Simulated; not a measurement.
Results of PBE-D3(BJ) (plane waves, PAW) for HgI2 (P4₂/nmc, No. 137).

Input file:

Input:
```yaml
crystal:
  lattice:
    - [4.4375140277, 0.0, 0.0]
    - [0.0, 4.4375140277, 0.0]
    - [0.0, 0.0, 12.4576035782]
  atoms:
    - { symbol: Hg, position: [0.5, 0.5, 0.0] }
    - { symbol: Hg, position: [0.0, 0.0, 0.5] }
    - { symbol: I, position: [0.5, 0.0, 0.144032856] }
    - { symbol: I, position: [0.5, 0.0, 0.644032856] }
    - { symbol: I, position: [0.0, 0.5, 0.355967144] }
    - { symbol: I, position: [0.0, 0.5, 0.855967144] }
basis:
  ecutwfc: 520
  ecutrho_ratio: 4
  xc_grid: 2
kpoints:
  mp_grid: { grid: [8, 8, 4] }
hamiltonian:
  xc: pbe
  dispersion: d3bj
  pseudopotentials: { kind: paw }
scf:
  occupations: { method: fermi_dirac, width: 0.01 }
output:
  forces: true
  stress: true
  eigenvalues: false
relax:
  f_tol: 0.004
  escape_saddle: false
  max_steps: 80
  cell: { stress_tol: 0.02, fix: [volume] }
```

From the output:

```
Relaxation: its limit of steps is 80 (relax.max_steps)
Crystal: 6 atoms, lattice volume = 245.309 Å³
Basis set: ecut = 520 eV, 6571 PW (Γ), exchange–correlation on 72×72×192 points (8 copies of the dense FFT grid, shifted against one another)
Symmetry: 16 space group operations
Space group: P42/nmc (ITA 137), of the structure as read, at distance tolerance 6.3e-5 Å
k-points: 45 of 256
Functional: x = pbe(κ = 0.804, μ = 0.2195149727645171), c = pbe(β = 0.06672455060314922)
SCF iter   1: F=—  HF=-57682.067832 eV  |F-HF|=—  |Δ(HF+E_count)|=         —  Δρ=8.81e-4  dr2=3.07e-3
SCF iter   2: F=—  HF=-57682.072028 eV  |F-HF|=—  |Δ(HF+E_count)|=   4.20e-3  Δρ=4.90e-4  dr2=1.14e-3
  ...
SCF 1 converged in 8 iterations: F = -57682.072503 eV  dr2 = 1.91e-8
Crystal: 6 atoms, lattice volume = 245.309 Å³
Initial density: handed on by an earlier stage of this run
SCF 2 converged in 5 iterations: F = -57682.075588 eV  dr2 = 1.96e-7
Crystal: 6 atoms, lattice volume = 245.309 Å³
SCF 3 converged in 5 iterations: F = -57682.076444 eV  dr2 = 1.69e-8
Crystal: 6 atoms, lattice volume = 245.309 Å³
SCF iter   5: F=—  HF=-57682.076444 eV  |F-HF|=—  |Δ(HF+E_count)|=  3.86e-10  Δρ=1.61e-7  dr2=3.75e-11
SCF iter   6: F=-57682.076444 eV  HF=-57682.076444 eV  |F-HF|=1.46e-11  |Δ(HF+E_count)|=   2.00e-9  Δρ=2.90e-8  dr2=2.70e-12
SCF 4 converged in 6 iterations: F = -57682.076444 eV  dr2 = 2.70e-12
SCF converged after 6 iterations
Free energy (F): -57682.076444 eV
Internal energy: -57682.076444 eV  (E = F + TS)
E sigma→0 (E₀):  -57682.076444 eV
--- Forces (eV/Å), atoms counted from 1 ---
  atom   1  Hg     0.00000000     0.00000000     0.00000000
  atom   2  Hg     0.00000000     0.00000000     0.00000000
  atom   3  I      0.00000000     0.00000000    -0.00044850
  atom   4  I      0.00000000     0.00000000    -0.00044850
  atom   5  I      0.00000000     0.00000000     0.00044850
  atom   6  I      0.00000000     0.00000000     0.00044850
--- Stress (GPa, compression-positive) ---
       -0.262358       0.000000       0.000000
        0.000000      -0.262358       0.000000
        0.000000       0.000000      -0.241292
  P = ⅓ Tr σ = -0.2553 GPa (-2.553 kbar)
```

The cell is one volume of an energy–volume scan, off the minimum.

Note: the relaxation could not lower the start's symmetry, so the cell can be a saddle point above a distorted one.

It cost about 2.7 core-minutes (a rough figure) of CPU time.

The program is a quantum-chemistry and plane-wave code.
